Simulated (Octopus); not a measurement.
# HOCN (cyanic acid), step by step, part 3 of 4

Octopus 16.4. Earlier steps stand in the parts before.

## Step 4: Energy and gradient at PZ81 LDA (scalar, in the pseudopotentials, sg15 potentials, box margin 4 angstrom, extra states 0, grid spacing 0.15 angstrom, mix field default) (run 15)

geometry.xyz reads:

```xyz
4

N     -1.343018    -0.163260     0.884430
C     -0.431898     0.072570     0.218870
O      0.558273     0.398850    -0.541130
H      1.216642    -0.308160    -0.562170
```

Run with:

```sh
$ OMP_NUM_THREADS=1 octopus > gs.log
```

Output:

```text
Version                : 16.4
************************** Calculation Mode **************************
Input: [CalculationMode = gs]
Input: [SpinComponents = unpolarized]
******************************* Space ********************************
Octopus will run in 3 dimension(s).
Octopus will treat the system as periodic in 0 dimension(s).
Input: [AllElectronType = no]
Input: [PseudopotentialSet = sg15]
Reading Coordinates from geometry.xyz
****************************** Species *******************************
  Species 'N'
    type             : pseudopotential
    file format      : UPF2
    valence charge   : 5.0
    atomic number    :   7
    form on file     : kleinman-bylander
    lmax             : 1
    llocal           : -1
    projectors per l : 2
    total projectors : 4
    application form : kleinman-bylander
    orbitals         :  0
    bound orbitals   :  0
  Species 'C'
    type             : pseudopotential
    file format      : UPF2
    valence charge   : 4.0
    atomic number    :   6
    form on file     : kleinman-bylander
    lmax             : 1
    llocal           : -1
    projectors per l : 2
    total projectors : 4
    application form : kleinman-bylander
    orbitals         :  0
    bound orbitals   :  0
  Species 'O'
    type             : pseudopotential
    file format      : UPF2
    valence charge   : 6.0
    atomic number    :   8
    form on file     : kleinman-bylander
    lmax             : 1
    llocal           : -1
    projectors per l : 2
    total projectors : 4
    application form : kleinman-bylander
    orbitals         :  0
    bound orbitals   :  0
  Species 'H'
    type             : pseudopotential
    file format      : UPF2
    valence charge   : 1.0
    atomic number    :   1
    form on file     : kleinman-bylander
    lmax             : 0
    llocal           : -1
    projectors per l : 2
    total projectors : 2
    application form : kleinman-bylander
    orbitals         :  0
    bound orbitals   :  0
***************************** Symmetries *****************************
Symmetry elements : (sigma)
Symmetry group    : Cs
Input: [CurvMethod = curv_affine]
Input: [DerivativesStencil = stencil_star]
Input: [SmearingFunction = semiconducting]
Input: [SymmetrizeDensity = no]
******************************* States *******************************
Total electronic charge  =       16.000
Number of states         =        8
States block-size        =        4
************************** Parallelization ***************************
Info: Octopus will run in *serial*
******************************** Grid ********************************
Simulation Box:
  Type = minimum
  Radius  [A] =   4.000
Main mesh:
  Spacing [A] = ( 0.150, 0.150, 0.150)    volume/point [A^3] =      0.00337
  # inner mesh =     128176
  # total mesh =     176118
  Grid Cutoff [eV] =  1671.245006    Grid Cutoff [Ry] =   122.834253
Input: [StatesPack = yes]
** Warning:
**   The XCFunctional that you selected does not match the one used
**   to generate the pseudopotentials.
Input: [StatesOrthogonalization = cholesky_serial]
**************************** Theory Level ****************************
Input: [TheoryLevel = kohn_sham]
Exchange-correlation:
  Exchange
    Slater exchange (LDA)
  Correlation
    Perdew & Zunger (Modified) (LDA)
****************************** Hartree *******************************
Input: [DressedOrbitals = no]
The chosen Poisson solver is 'interpolating scaling functions'
Input: [FilterPotentials = filter_TS]
Info: Pseudopotential for N
  Radii for localized parts:
    local part     =  1.2 A
    non-local part =  1.0 A
    orbitals       =  0.0 A
Info: Pseudopotential for C
  Radii for localized parts:
    local part     =  1.2 A
    non-local part =  1.1 A
    orbitals       =  0.0 A
Info: Pseudopotential for O
  Radii for localized parts:
    local part     =  1.2 A
    non-local part =  1.0 A
    orbitals       =  0.0 A
Info: Pseudopotential for H
  Radii for localized parts:
    local part     =  1.0 A
    non-local part =  0.9 A
    orbitals       =  0.0 A
Input: [RelativisticCorrection = non_relativistic]
Input: [DFTULevel = dft_u_none]
Input: [MagneticConstrain = 0]
****************** Approximate memory requirements *******************
Mesh
  global  :       1.3 MiB
  local   :       5.4 MiB
  total   :       6.7 MiB
States
  real    :      10.7 MiB (par_kpoints + par_states + par_domains)
  complex :      21.5 MiB (par_kpoints + par_states + par_domains)
Info: Generating external potential
      done.
Input: [InteractionTiming = timing_exact]
Info: Octopus initialization completed.
Info: Starting calculation mode.
Info: Allocating ground state wave-functions
      Block       1 contains       4 states:       1 -       4
      Block       2 contains       4 states:       5 -       8
Info: Ground-state allocation done.
**************************** Eigensolver *****************************
Input: [Eigensolver = cg]
Input: [Preconditioner = pre_filter]
Input: [PreconditionerFilterFactor = 0.5000]
Input: [SubspaceDiagonalization = standard]
Input: [MixField = potential] (what to mix during SCF cycles)
Input: [MixingScheme = broyden]
Info: Mixing uses    4 steps and restarts after   20 steps.
Input: [LCAOStart = lcao_states]
Input: [LCAOScaleFactor = 1.000]
Input: [LCAOMaximumOrbitalRadius = 10.58 A]
** Warning:
**   The are no atomic orbitals available, cannot do LCAO.
Info: Unnormalized total charge =     15.994273
Info: Renormalized total charge =     16.000000
Info: Setting up Hamiltonian.
Orthogonalizing wavefunctions.
Info: Ground-state restart information will be written to 'restart/gs'.
Info: SCF using real wavefunctions.
Info: Starting SCF iteration.
*********************** SCF CYCLE ITER #    1 ************************
 etot  =  1.80665975E+03 abs_ev   =  1.89E+04 rel_ev   =  1.32E+01
 ediff =        6.64E+01 abs_dens =  2.72E+01 rel_dens =  1.70E+00
Converged eigenvectors: 0
#  State  Eigenvalue [eV]  Occupation    Error
      1        7.829230    2.000000   ( 2.7E+00)
      2       94.258801    2.000000   ( 4.9E+00)
      3       99.635938    2.000000   ( 5.3E+00)
      4      100.528919    2.000000   ( 5.2E+00)
      5      101.202199    2.000000   ( 5.3E+00)
      6      103.341798    2.000000   ( 5.2E+00)
      7      104.527681    2.000000   ( 5.2E+00)
      8      107.091097    2.000000   ( 5.3E+00)
                                                                     ^
*********************** SCF CYCLE ITER #    2 ************************
 etot  = -1.54570013E+03 abs_ev   =  2.18E+03 rel_ev   =  2.93E+00
 ediff =        1.23E+02 abs_dens =  2.83E+01 rel_dens =  1.77E+00
Converged eigenvectors: 0
#  State  Eigenvalue [eV]  Occupation    Error
      1      -67.911837    2.000000   ( 4.9E-01)
      2      -58.558493    2.000000   ( 1.0E+00)
      3      -51.316152    2.000000   ( 1.0E+00)
      4      -46.791555    2.000000   ( 9.4E-01)
      5      -45.408960    2.000000   ( 9.0E-01)
      6      -38.018056    2.000000   ( 8.9E-01)
      7      -35.089948    2.000000   ( 1.0E+00)
      8      -29.329696    2.000000   ( 1.0E+00)
                                                                     ^
[eigenvalue tables of the cycles between left out]
*********************** SCF CYCLE ITER #    3 ************************
 etot  = -1.43657887E+03 abs_ev   =  1.24E+02 rel_ev   =  2.00E-01
 ediff =        4.01E+00 abs_dens =  2.17E+00 rel_dens =  1.36E-01
*********************** SCF CYCLE ITER #    4 ************************
 etot  = -1.26655586E+03 abs_ev   =  1.08E+02 rel_ev   =  2.12E-01
 ediff =        6.25E+00 abs_dens =  1.75E+00 rel_dens =  1.09E-01
*********************** SCF CYCLE ITER #    5 ************************
 etot  = -1.28221882E+03 abs_ev   =  9.92E+00 rel_ev   =  1.90E-02
 ediff =        5.76E-01 abs_dens =  2.20E+00 rel_dens =  1.38E-01
*********************** SCF CYCLE ITER #    6 ************************
 etot  = -1.27088650E+03 abs_ev   =  7.50E+00 rel_ev   =  1.46E-02
 ediff =        4.16E-01 abs_dens =  1.65E-01 rel_dens =  1.03E-02
*********************** SCF CYCLE ITER #    7 ************************
 etot  = -7.99254265E+02 abs_ev   =  3.21E+02 rel_ev   =  1.65E+00
 ediff =        1.73E+01 abs_dens =  4.69E+00 rel_dens =  2.93E-01
*********************** SCF CYCLE ITER #    8 ************************
 etot  = -8.36586174E+02 abs_ev   =  3.06E+01 rel_ev   =  1.36E-01
 ediff =        1.37E+00 abs_dens =  8.53E-01 rel_dens =  5.33E-02
*********************** SCF CYCLE ITER #    9 ************************
 etot  = -9.24814593E+02 abs_ev   =  4.79E+01 rel_ev   =  1.76E-01
 ediff =        3.24E+00 abs_dens =  2.54E+00 rel_dens =  1.59E-01
*********************** SCF CYCLE ITER #   10 ************************
 etot  = -8.72780621E+02 abs_ev   =  3.23E+01 rel_ev   =  1.34E-01
 ediff =        1.91E+00 abs_dens =  6.28E-01 rel_dens =  3.92E-02
*********************** SCF CYCLE ITER #   11 ************************
 etot  = -8.70527815E+02 abs_ev   =  7.67E-01 rel_ev   =  3.20E-03
 ediff =        8.28E-02 abs_dens =  5.31E-02 rel_dens =  3.32E-03
*********************** SCF CYCLE ITER #   12 ************************
 etot  = -8.82009719E+02 abs_ev   =  6.11E+00 rel_ev   =  2.49E-02
 ediff =        4.22E-01 abs_dens =  1.85E-01 rel_dens =  1.16E-02
[... 10 further cycles ...]
*********************** SCF CYCLE ITER #   23 ************************
 etot  = -8.70730901E+02 abs_ev   =  1.46E-03 rel_ev   =  6.16E-06
 ediff =        5.74E-05 abs_dens =  4.90E-05 rel_dens =  3.06E-06
*********************** SCF CYCLE ITER #   24 ************************
 etot  = -8.70727558E+02 abs_ev   =  3.11E-03 rel_ev   =  1.31E-05
 ediff =        1.23E-04 abs_dens =  5.72E-05 rel_dens =  3.58E-06
*********************** SCF CYCLE ITER #   25 ************************
 etot  = -8.70727330E+02 abs_ev   =  6.27E-06 rel_ev   =  2.64E-08
 ediff =        8.40E-06 abs_dens =  3.19E-05 rel_dens =  1.99E-06
*********************** SCF CYCLE ITER #   26 ************************
 etot  = -8.70727604E+02 abs_ev   =  2.18E-04 rel_ev   =  9.17E-07
 ediff =        1.01E-05 abs_dens =  1.58E-05 rel_dens =  9.90E-07
*********************** SCF CYCLE ITER #   27 ************************
 etot  = -8.70727625E+02 abs_ev   =  4.50E-05 rel_ev   =  1.90E-07
 ediff =        7.70E-07 abs_dens =  1.36E-05 rel_dens =  8.50E-07
*********************** SCF CYCLE ITER #   28 ************************
 etot  = -8.70727691E+02 abs_ev   =  5.15E-05 rel_ev   =  2.17E-07
 ediff =        2.42E-06 abs_dens =  1.79E-06 rel_dens =  1.12E-07
*********************** SCF CYCLE ITER #   29 ************************
 etot  = -8.70727683E+02 abs_ev   =  3.29E-06 rel_ev   =  1.38E-08
 ediff =        2.85E-07 abs_dens =  1.03E-06 rel_dens =  6.42E-08
*********************** SCF CYCLE ITER #   30 ************************
 etot  = -8.70727661E+02 abs_ev   =  1.14E-05 rel_ev   =  4.82E-08
 ediff =        8.34E-07 abs_dens =  3.53E-07 rel_dens =  2.20E-08
*********************** SCF CYCLE ITER #   31 ************************
 etot  = -8.70727668E+02 abs_ev   =  5.73E-06 rel_ev   =  2.41E-08
 ediff =        2.66E-07 abs_dens =  1.59E-07 rel_dens =  9.95E-09
*********************** SCF CYCLE ITER #   32 ************************
 etot  = -8.70727674E+02 abs_ev   =  2.52E-06 rel_ev   =  1.06E-08
 ediff =        2.14E-07 abs_dens =  2.43E-07 rel_dens =  1.52E-08
*********************** SCF CYCLE ITER #   33 ************************
 etot  = -8.70727670E+02 abs_ev   =  2.05E-06 rel_ev   =  8.64E-09
 ediff =        1.44E-07 abs_dens =  8.33E-08 rel_dens =  5.20E-09
Converged eigenvectors: 0
#  State  Eigenvalue [eV]  Occupation    Error
      1      -29.224033    2.000000   ( 7.2E-09)
      2      -22.827096    2.000000   ( 5.2E-09)
      3      -17.235876    2.000000   ( 6.0E-09)
      4      -12.773320    2.000000   ( 2.2E-09)
      5      -11.732672    2.000000   ( 3.1E-09)
      6       -8.845624    2.000000   ( 5.5E-09)
      7       -8.376913    2.000000   ( 2.5E-09)
      8       -7.727813    2.000000   ( 6.7E-09)
                                                                     ^
*********************** SCF CYCLE ITER #   34 ************************
 etot  = -8.70727671E+02 abs_ev   =  7.52E-07 rel_ev   =  3.17E-09
 ediff =        3.11E-08 abs_dens =  4.79E-08 rel_dens =  2.99E-09
Converged eigenvectors: 0
#  State  Eigenvalue [eV]  Occupation    Error
      1      -29.224033    2.000000   ( 2.0E-09)
      2      -22.827096    2.000000   ( 3.0E-09)
      3      -17.235876    2.000000   ( 2.3E-09)
      4      -12.773320    2.000000   ( 9.4E-10)
      5      -11.732672    2.000000   ( 7.8E-10)
      6       -8.845624    2.000000   ( 3.7E-09)
      7       -8.376913    2.000000   ( 1.7E-09)
      8       -7.727813    2.000000   ( 4.3E-09)
                                                                     ^
Info: SCF converged in   34 iterations
** Warning:
**   Some of the states are not fully converged!
Info: Number of matrix-vector products:       3549
Octopus emitted 3 warnings.
```

It took 26 s on 1 thread of Arm Neoverse V2, shared host; peak memory 0.12 GiB.

Runs 16 to 19 aren't shown in full; the table further down has their settings and results.

(Continued in part 4 of 4.)
